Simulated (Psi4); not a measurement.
# AlH2O (SMILES [O][AlH2]), step by step

Wanted: a structure relaxation (U-wB97X-D/def2-SVP), then the harmonic vibrations of AlH2O. 

The calculation is run with Psi4 1.11.

## 1. Starting point

AlH2O: 4 atoms, total charge 0, spin state doublet. As SMILES, `[O][AlH2]`. The coordinates come from a PBE0-D4/def2-TZVP relaxation. The run starts from this shape.

Bond lengths: O1–Al2 1.727 Å, Al2–H3 1.578 Å, Al2–H4 1.578 Å. Angles: O1–Al2–H3 115.8°, O1–Al2–H4 115.8°, H3–Al2–H4 128.3°.

## 2. A geometry optimisation at U-wB97X-D/def2-SVP (density fitting) (run 1)

The input, alh2o.dat:

```
memory 1.6 GB

molecule m {
  0 2
  O      0.062600    -0.856300     1.401400
  Al     0.011300     0.029900    -0.080400
  H     -1.149600    -0.360800    -1.076000
  H      1.131100     1.126800    -0.265300
}

set {
  reference    uks
  geom_maxiter 60
}

e, wfn = optimize("wb97x-d/def2-SVP", return_wfn=True)
print_variables()
```

Run with:

```bash
$ psi4 -i alh2o.dat -o alh2o.out -n 1
```

alh2o.out:

```text
Psi4 1.11 release

gradient() will perform analytic gradient computation.

   => Loading Basis Set <=

    Name: DEF2-SVP
    Role: ORBITAL
    Keyword: BASIS

   => WB97X-D: Empirical Dispersion <=

    Chai and Head-Gordon Dispersion Correction

        s6 =       1.000000

         ---------------------------------------------------------
                                   SCF
                              UKS Reference
                        1 Threads,   1525 MiB Core
         ---------------------------------------------------------

  ==> Geometry <==

    Molecular point group: c1
    Full point group: C1

    Geometry (in Angstrom), charge = 0, multiplicity = 2:

       Center              X                  Y                   Z               Mass
    ------------   -----------------  -----------------  -----------------  -----------------
         O            0.033983238713    -0.586970438891     0.981456041291    15.994914619570
         AL          -0.017316761287     0.299229561109    -0.500343958709    26.981538530000
         H           -1.178216761287    -0.091470438891    -1.495943958709     1.007825032230
         H            1.102483238713     1.396129561109    -0.685243958709     1.007825032230

  Running in c1 symmetry.

  Rotational constants: A =      4.14450  B =      0.50513  C =      0.45025 [cm^-1]
  Rotational constants: A = 124248.94045  B =  15143.29130  C =  13498.15465 [MHz]
  Nuclear repulsion =   43.785130971524083

  Charge       = 0
  Multiplicity = 2
  Electrons    = 23
  Nalpha       = 12
  Nbeta        = 11

  ==> Algorithm <==

  SCF Algorithm Type is DF.
  DIIS enabled.
  MOM disabled.
  Fractional occupation disabled.
  Guess Type is SAD.
  Energy threshold   = 1.00e-08
  Density threshold  = 1.00e-08
  Integral threshold = 1.00e-12

  ==> Primary Basis <==

  Basis Set: DEF2-SVP
    Blend: DEF2-SVP
    Number of shells: 20
    Number of basis functions: 42
    Number of Cartesian functions: 44
    Spherical Harmonics?: true
    Max angular momentum: 2

  ==> DFT Potential <==

   => LibXC <=

    Version 7.1.2

   => Composite Functional: WB97X-D <=

    wB97X-D Hyb-GGA Exchange-Correlation Functional

    Deriv               =              1
    GGA                 =           TRUE
    Meta                =          FALSE

    Exchange Hybrid     =           TRUE
    MP2 Hybrid          =          FALSE

   => Exchange-Correlation Functionals <=

    1.0000   wB97X-D range-separated functional

   => Exact (HF) Exchange <=

    0.7780            HF,LR [omega = 0.2000]
    0.2220               HF

   => LibXC Density Thresholds  <==

    XC_HYB_GGA_XC_WB97X_D:  1.00E-14

   => Molecular Quadrature <=

    Radial Scheme          =       TREUTLER
    Pruning Scheme         =           NONE
    Nuclear Scheme         =       TREUTLER

    Blocking Scheme        =         OCTREE
    BS radius alpha        =              1
    Pruning alpha          =              1
    Radial Points          =             75
    Spherical Points       =            302
    Total Points           =          87686
    Total Blocks           =            704
    Max Points             =            255
    Max Functions          =             42
    Weights Tolerance      =       1.00E-15

   => Loading Basis Set <=

    Name: (DEF2-SVP AUX)
    Role: JKFIT
    Keyword: DF_BASIS_SCF

  ==> Integral Setup <==

  DFHelper Memory: AOs need 0.010 GiB; user supplied 1.025 GiB.
  SCF_SUBTYPE=INCORE selected. In-core MEM_DF algorithm will be used.
  Using in-core AOs.

  ==> MemDFJK: Density-Fitted J/K Matrices <==

    J tasked:                   Yes
    K tasked:                   Yes
    wK tasked:                  Yes
    Omega:                2.000E-01
    Memory [MiB]:              1049
    Algorithm:                 Core
    Schwarz Cutoff:           1E-12
    Mask sparsity (%):       0.1134
    Fitting Condition:        1E-10

   => Auxiliary Basis Set <=

  Basis Set: (DEF2-SVP AUX)
    Blend: DEF2-UNIVERSAL-JKFIT
    Number of shells: 75
    Number of basis functions: 241
    Number of Cartesian functions: 288
    Spherical Harmonics?: true
    Max angular momentum: 4

  Cached 100.0% of DFT collocation blocks in 0.093 [GiB].

  Minimum eigenvalue in the overlap matrix is 3.6072522959E-02.
  Reciprocal condition number of the overlap matrix is 1.0252120130E-02.
    Using symmetric orthogonalization.

  ==> Pre-Iterations <==

  SCF Guess: Superposition of Atomic Densities via on-the-fly atomic UHF (no occupation information).

   -------------------------
    Irrep   Nso     Nmo
   -------------------------
     A         42      42
   -------------------------
    Total      42      42
   -------------------------

  ==> Iterations <==

                           Total Energy        Delta E     RMS |[F,P]|

[... 3 lines left out ...]
   @DF-UKS iter   3:  -318.52942816231661   -3.82054e+00   9.99768e-03 ADIIS/DIIS
[... 3 lines left out ...]
   @DF-UKS iter   7:  -318.62466114324911   -4.22673e-04   1.12199e-04 ADIIS/DIIS
[... 3 lines left out ...]
   @DF-UKS iter  11:  -318.62473235886449   -1.50027e-08   3.65581e-07 DIIS
[... 3 lines left out ...]
  Energy and wave function converged.
[... 11 lines left out ...]
   @S   Expected:                5.000000000E-01
[... 47 lines left out ...]
    Nuclear Repulsion Energy =             43.7851309715240831
[... 3 lines left out ...]
    Empirical Dispersion Energy =          -0.0004131166441835
[... 26 lines left out ...]
 Dipole Y            :         -0.6112539            0.9427464            0.3314925
[... 122 lines left out ...]
	Measures of convergence in internal coordinates in au.
[... 124 lines left out ...]
                           Total Energy        Delta E     RMS |[F,P]|
[... 4 lines left out ...]
   @DF-UKS iter   3:  -318.62480065399870   -1.76490e-06   6.54077e-06 DIIS
[... 3 lines left out ...]
   @DF-UKS iter   7:  -318.62480087515513   -3.41856e-10   5.41768e-08 DIIS
[... 11 lines left out ...]
   @Spin Contamination Metric:   4.409904111E-03
[... 3 lines left out ...]
   @S   Observed:                5.000000000E-01
[... 13 lines left out ...]
    One-Electron Energy =                -528.4644869456496963
[... 3 lines left out ...]
    VV10 Nonlocal Energy =                  0.0000000000000000
[... 26 lines left out ...]
 Dipole Z            :          1.0266071           -1.5833304           -0.5567233
[... 94 lines left out ...]
	   Step    Total Energy     Delta E     Max Force     RMS Force      Max Disp      RMS Disp
[... 90 lines left out ...]
   @DF-UKS iter   0:  -318.62330214969353   -3.18623e+02   3.77071e-04
[... 3 lines left out ...]
   @DF-UKS iter   4:  -318.62474817332492   -2.11721e-07   2.65532e-06 DIIS
[... 3 lines left out ...]
   @DF-UKS iter   8:  -318.62474819465240   -2.20552e-11   1.04541e-08 DIIS
[... 11 lines left out ...]
   @S^2 Expected:                7.500000000E-01
[... 4 lines left out ...]
    Final Occupation by Irrep:
[... 12 lines left out ...]
    Two-Electron Energy =                 186.1246883663645519
[... 3 lines left out ...]
    Total Energy =                       -318.6247481946529660
[... 67 lines left out ...]
    Weights Tolerance      =       1.00E-15
[... 54 lines left out ...]
	  Convergence Criteria     1.00e-06 *    3.00e-04 *             o    1.20e-03 *             o
[... 101 lines left out ...]
   @DF-UKS iter   1:  -318.62478771497666   -8.13325e-04   5.10290e-05 DIIS
[... 3 lines left out ...]
   @DF-UKS iter   5:  -318.62479457921057   -2.34831e-08   5.32972e-07 DIIS
[... 3 lines left out ...]
   @DF-UKS iter   9:  -318.62479458086699   -9.09495e-13   3.83202e-09 DIIS
[... 11 lines left out ...]
   @S^2 Observed:                7.544087478E-01
[... 10 lines left out ...]
  @DF-UKS Final Energy:  -318.62479458086699
[... 6 lines left out ...]
    DFT Exchange-Correlation Energy =     -19.9474513827969488
[... 26 lines left out ...]
 Dipole X            :          0.0192452           -0.0481484           -0.0289033
[... 89 lines left out ...]
	                                 ==> Convergence Check <==
[... 75 lines left out ...]
    Weights Tolerance      =       1.00E-15
[... 23 lines left out ...]
   @DF-UKS iter   2:  -318.62480357465472   -4.55098e-07   1.42129e-05 DIIS
[... 3 lines left out ...]
   @DF-UKS iter   6:  -318.62480376778211   -8.14907e-10   1.02335e-07 DIIS
[... 11 lines left out ...]
   @Spin Contamination Metric:   4.409077335E-03
[... 3 lines left out ...]
   @S   Observed:                5.000000000E-01
[... 47 lines left out ...]
    One-Electron Energy =                -528.3551338641260600
[... 3 lines left out ...]
    VV10 Nonlocal Energy =                  0.0000000000000000
[... 26 lines left out ...]
 Dipole Z            :          1.0301202           -1.5871823           -0.5570621
[... 12 lines left out ...]
    Molecular point group: c1
    Full point group: C1

    Geometry (in Angstrom), charge = 0, multiplicity = 2:

       Center              X                  Y                   Z               Mass
    ------------   -----------------  -----------------  -----------------  -----------------
         O            0.034204852571    -0.591172933905     0.988566748772    15.994914619570
         AL          -0.017426663527     0.301368316844    -0.503980075187    26.981538530000
         H           -1.176311945824    -0.085327641941    -1.502908039309     1.007825032230
         H            1.100003558372     1.399424541894    -0.693785686847     1.007825032230

  Nuclear repulsion =   43.544140814874339

   => Molecular Quadrature <=

    Radial Scheme          =       TREUTLER
    Pruning Scheme         =           NONE
    Nuclear Scheme         =       TREUTLER

    Blocking Scheme        =         OCTREE
    BS radius alpha        =              1
    Pruning alpha          =              1
    Radial Points          =             75
    Spherical Points       =            302
    Total Points           =          87687
    Total Blocks           =            705
    Max Points             =            256
    Max Functions          =             42
    Weights Tolerance      =       1.00E-15

  -Total Gradient:
     Atom            X                  Y                   Z
    ------   -----------------  -----------------  -----------------
       1       -0.000007685615     0.000084594594    -0.000134129792
       2        0.000001612097     0.000142626757    -0.000265131020
       3       -0.000014420960     0.000101826352    -0.000167894733
       4       -0.000004657846     0.000108236205    -0.000164489684

	total time  =          0 seconds =       0.00 minutes

    			-----------------------------------------

    			 OPTKING 3.0: for geometry optimizations

    			        with contributions from

    			-----------------------------------------

	                            ===> Fragment 1 <==

	 Z (Atomic Numbers)          Masses                          Geom
	       8.000000            15.994915          0.06463780 -1.11715494  1.86812041
	      13.000000            26.981539         -0.03293162  0.56950358 -0.95238431
	       1.000000             1.007825         -2.22290742 -0.16124587 -2.84008459
	       1.000000             1.007825          2.07870546  2.64452912 -1.31106494

	 - Coordinate -           - BOHR/RAD -       - ANG/DEG -
	 R(1,2)           =         3.287793           1.739825
	 R(2,3)           =         2.982181           1.578102
	 R(2,4)           =         2.982179           1.578101
[... 5 lines of this table left out ...]
	 O(4,2,1,3)       =        -0.000341          -0.019530

	        --- Internal Coordinate Step in ANG or DEG, aJ/ANG or AJ/DEG ---
	-------------------------------------------------------------------------------
	           Coordinate      Previous         Force          Change          New
	           ----------      --------        ------          ------        ------
	               R(1,2)       1.73983       -0.00045       -0.00010       1.73973
	               R(2,3)       1.57810        0.00001        0.00001       1.57811
	               R(2,4)       1.57810        0.00001        0.00001       1.57811
[... 5 lines of this table left out ...]
	           O(4,2,1,3)      -0.01953        0.00000        0.01945      -0.00008
	-------------------------------------------------------------------------------

	                                 ==> Convergence Check <==

	Measures of convergence in internal coordinates in au.

	Criteria marked as inactive (o), active & met (*), and active & unmet ( ).

	----------------------------------------------------------------------------------------------
	   Step    Total Energy     Delta E     Max Force     RMS Force      Max Disp      RMS Disp
	----------------------------------------------------------------------------------------------
	  Convergence Criteria     1.00e-06 *    3.00e-04 *             o    1.20e-03 *             o
	----------------------------------------------------------------------------------------------
	     5    -318.62480377   -9.19e-06      5.45e-05 *    2.33e-05 o    3.87e-04 *    2.37e-04 o  ~
	----------------------------------------------------------------------------------------------

Next Geometry in Ang
	Fragment 1 (Ang)

	    O   0.0342304851  -0.5912084250   0.9885634321
	   Al  -0.0175092078   0.3014075438  -0.5038222974
	    H  -1.1762194333  -0.0852873413  -1.5029631162
	    H   1.0999679576   1.3993805054  -0.6938850710

    Final optimized geometry and variables:
    Molecular point group: c1
    Full point group: C1

    Geometry (in Angstrom), charge = 0, multiplicity = 2:

    O            0.034204852571    -0.591172933905     0.988566748772
    AL          -0.017426663527     0.301368316844    -0.503980075187
    H           -1.176311945824    -0.085327641941    -1.502908039309
    H            1.100003558372     1.399424541894    -0.693785686847

  Variable Map:
  ----------------------------------------------------------------------------
  "CURRENT ENERGY"                       =>    -318.624803767864
  "CURRENT REFERENCE ENERGY"             =>    -318.624803767864
  "DD SOLVATION ENERGY"                  =>       0.000000000000
  "DFT FUNCTIONAL TOTAL ENERGY"          =>    -318.624390956968
  "DFT TOTAL ENERGY"                     =>    -318.624803767864
  "DFT VV10 ENERGY"                      =>       0.000000000000
  "DFT XC ENERGY"                        =>     -19.947908989563
  "DISPERSION CORRECTION ENERGY"         =>      -0.000412810896
  "GRID ELECTRONS ALPHA"                 =>      12.000005050003
  "GRID ELECTRONS BETA"                  =>      11.000003617108
  "GRID ELECTRONS TOTAL"                 =>      23.000008667111
  "NUCLEAR REPULSION ENERGY"             =>      43.544140814874
  "ONE-ELECTRON ENERGY"                  =>    -528.355133864126
  "OPTIMIZATION ITERATIONS"              =>       5.000000000000
  "PCM POLARIZATION ENERGY"              =>       0.000000000000
  "PE ENERGY"                            =>       0.000000000000
  "SCF ITERATION ENERGY"                 =>    -318.624803767864
  "SCF ITERATIONS"                       =>       8.000000000000
  "SCF TOTAL ENERGY"                     =>    -318.624803767864
  "TWO-ELECTRON ENERGY"                  =>     186.134511081846
  "WB97X-D DISPERSION CORRECTION ENERGY" =>      -0.000412810896
  "XC GRID RADIAL POINTS"                =>      75.000000000000
  "XC GRID SPHERICAL POINTS"             =>     302.000000000000
  "XC GRID TOTAL POINTS"                 =>   87687.000000000000

  Array Variable Map:
  ----------------------------------------------------------------------------
  "-D GRADIENT"                          =>       0.000001170837 ... 0.000007690380 4 by 3
  "CURRENT DIPOLE"                       =>      -0.019060514093 ... -0.557062144550 1 by 3
  "CURRENT GRADIENT"                     =>      -0.000007685615 ... -0.000164489684 4 by 3
  "DFT TOTAL GRADIENT"                   =>      -0.000007685615 ... -0.000164489684 4 by 3
  "SCF DIPOLE"                           =>      -0.019060514093 ... -0.557062144550 1 by 3
  "SCF TOTAL ENERGIES"                   =>    -318.625653412498 ... -318.624803767864 1 by 9
  "SCF TOTAL GRADIENT"                   =>      -0.000007685615 ... -0.000164489684 4 by 3

    Psi4 run time: 0:00:09.22

[set-up sections that repeat, and orbital energies of the middle runs, are left out above]
```

Standard output:

```text
Optimizer: Optimization complete!
```

Run time: 10 s. Hardware: 1 thread of AMD EPYC 9R45 (Zen 5), shared host; peak memory 0.34 GiB.

Step by step:

```
step  energy from the first frame kept (eV)  largest force (eV/Å)
   0                                 0.0000                0.3180
   1                                -0.0019                0.0780
   2                                -0.0004                0.1245
   3                                -0.0017                0.0853
   4                                -0.0019                0.0155
```

After the run. Bond lengths: O1–Al2 1.740 Å, Al2–H3 1.578 Å, Al2–H4 1.578 Å. Angles: O1–Al2–H3 116.0°, O1–Al2–H4 116.0°, H3–Al2–H4 127.9°.

[end of part 1 of 2]
